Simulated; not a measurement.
Input file:

```yaml
crystal:
  periodic: [false, false, false]
  atoms:
    - { symbol: O, position_ang: [-1.5958, 0.5143, 0.3362] }
    - { symbol: C, position_ang: [-0.7458, -0.1379, -0.5297] }
    - { symbol: "N", position_ang: [0.1415, -0.9897, 0.2002] }
    - { symbol: C, position_ang: [1.1455, 0.1069, 0.6184] }
    - { symbol: S, position_ang: [0.693, 0.8512, -0.9929] }
    - { symbol: H, position_ang: [-1.8678, 1.3684, -0.1897] }
    - { symbol: H, position_ang: [-1.2389, -0.6273, -1.3478] }
    - { symbol: H, position_ang: [0.6905, -1.6038, -0.4316] }
    - { symbol: H, position_ang: [0.7478, 0.6751, 1.5455] }
    - { symbol: H, position_ang: [2.1131, -0.2082, 0.7943] }
basis:
  gaussian: { orbitals: def2-SVP }
hamiltonian:
  xc: pbe
  dispersion: d4
relax:
  f_tol: 0.02
  max_steps: 50
```

Run as:

```bash
$ dft run input.yaml --threads 2 --pin off --max-ram 3072MiB --backend cpu --events-out ev --progress --plain --runs-dir out
```

Hardware: 2 threads of Arm Neoverse V1, with other jobs on the host.

Roughly how long does this run take, and how much memory?

32 s, with a peak of 0.15 GiB, for 15 ionic steps.
